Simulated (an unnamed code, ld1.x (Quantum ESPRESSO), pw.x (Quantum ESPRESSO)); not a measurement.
# pw.x on fcc At: one setting changed

Potential: norm-conserving Troullier–Martins (Kleinman–Bylander form), ld1.x (Quantum ESPRESSO) 7.5, PBEsol; core [Xe] 4f14, reference 5d10 6s2 6p4; waves: 6p (bound): rc 1.75 bohr; 5d (bound): rc 1.80 bohr; 6s (bound): rc 1.55 bohr; local part: the s channel; core correction: a·sin(br)/r model core inside 1.02 bohr.

The reference run (k-mesh 11³, cutoffs 145/580 Ry, Fermi–Dirac 0.01 Ry, mixing_beta 0.4, conv_thr 1e-9, no spin) gives 0.33 GPa at 36.095 Å³/atom, where all-electron LAPW gives -0.05 GPa. This run, with its own iteration cap, changes smearing to mp.

```
&control
  calculation='scf', prefix='x', pseudo_dir='./', outdir='./tmp', tstress=.true., disk_io='none'
/
&system
  ibrav=0, nat=1, ntyp=1, ecutwfc=145, ecutrho=580, nbnd=17,
  occupations='smearing', smearing='mp', degauss=0.01
/
&electrons
  conv_thr=1e-09, mixing_beta=0.4, electron_maxstep=60
/
ATOMIC_SPECIES
At 1.0 At.UPF
CELL_PARAMETERS angstrom
  0.00000000 2.62304465 2.62304465
  2.62304465 0.00000000 2.62304465
  2.62304465 2.62304465 0.00000000
ATOMIC_POSITIONS crystal
At 0.0000 0.0000 0.0000
K_POINTS automatic
11 11 11 0 0 0
```

```bash
pw.x < At.scf.in > At.scf.out
```

How does the run end?

It converges in 7 iterations; the free energy moves by +38.3 meV/atom and the pressure by -0.37 GPa. This scheme is built to cancel the term in the square of the width that Fermi–Dirac smearing leaves in the F of a metal.

```
Message from routine setup:
     using ibrav=0 with symmetry is DISCOURAGED, use correct ibrav instead
     lattice parameter (alat)  =       7.0100  a.u.
     unit-cell volume          =     243.5811 (a.u.)^3
     number of electrons       =        17.00
     number of Kohn-Sham states=           17
     kinetic-energy cutoff     =     145.0000  Ry
     charge density cutoff     =     580.0000  Ry
     scf convergence threshold =      1.0E-09
     Exchange-correlation= PBESOL
     number of k points=    56  Methfessel-Paxton smearing, width (Ry)=  0.0100
     iteration #  1     ecut=   145.00 Ry     beta= 0.40
     total energy              =    -211.48365086 Ry
     estimated scf accuracy    <       0.64852032 Ry
     iteration #  2     ecut=   145.00 Ry     beta= 0.40
     total energy              =    -211.49870354 Ry
     estimated scf accuracy    <       0.06739885 Ry
     iteration #  3     ecut=   145.00 Ry     beta= 0.40
     total energy              =    -211.51501231 Ry
     estimated scf accuracy    <       0.00015414 Ry
     iteration #  4     ecut=   145.00 Ry     beta= 0.40
     total energy              =    -211.51503177 Ry
     estimated scf accuracy    <       0.00002001 Ry
     iteration #  5     ecut=   145.00 Ry     beta= 0.40
     total energy              =    -211.51503517 Ry
     estimated scf accuracy    <       0.00000151 Ry
     iteration #  6     ecut=   145.00 Ry     beta= 0.40
     total energy              =    -211.51503511 Ry
     estimated scf accuracy    <       0.00000019 Ry
     iteration #  7     ecut=   145.00 Ry     beta= 0.40
     the Fermi energy is     9.5442 ev
!    total energy              =    -211.51503514 Ry
     estimated scf accuracy    <          7.4E-10 Ry
     smearing contrib. (-TS)   =       0.00020974 Ry
     The total energy is F=E-TS. E is the sum of the following terms:
     one-electron contribution =     -79.89544383 Ry
     hartree contribution      =      46.38796754 Ry
     xc contribution           =     -44.35142621 Ry
     ewald contribution        =    -133.65634238 Ry
     convergence has been achieved in   7 iterations
          total   stress  (Ry/bohr**3)                   (kbar)     P=       -0.47
     Message from routine punch:
     Nothing written, as per user request (disk_io='none')
```

The run took about 73 s on one core of a shared host (Neoverse-V2, 32 threads, 247 GiB, load 14).
